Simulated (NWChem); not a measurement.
# Basis-set convergence for trifluoromethane (CHF3)

```xyz
5

F     -0.6343    -0.0781     1.0845
C      0.0263     0.3339     0.0000
F     -0.6343    -0.0781    -1.0845
F      1.2384    -0.2257     0.0000
H      0.1130     1.4341     0.0000
```
Charge 0, spin multiplicity 1.

Program: NWChem. The geometry was optimised at B3LYP/def2-SVP, a minimum by its harmonic frequencies.

Quantity: dipole moment at the level PBE.

The Pople sets run with spherical d functions.

```
basis        functions  dipole moment (D)
-----------  ---------  -----------------
STO-3G              21               0.60
cc-pVDZ             61               1.29
def2-SVP            61         (withheld)
6-311++G**          95               1.59
def2-SVPD           97         (withheld)
aug-pcseg-1        101               1.46
cc-pVTZ            134         (withheld)
def2-TZVPD         166               1.46
aug-cc-pVTZ        207               1.47
def2-QZVP          258               1.46
```

Some entries are withheld; supply them.


- def2-SVP, dipole moment (D): 1.35
- def2-SVPD, dipole moment (D): 1.50
- cc-pVTZ, dipole moment (D): 1.38
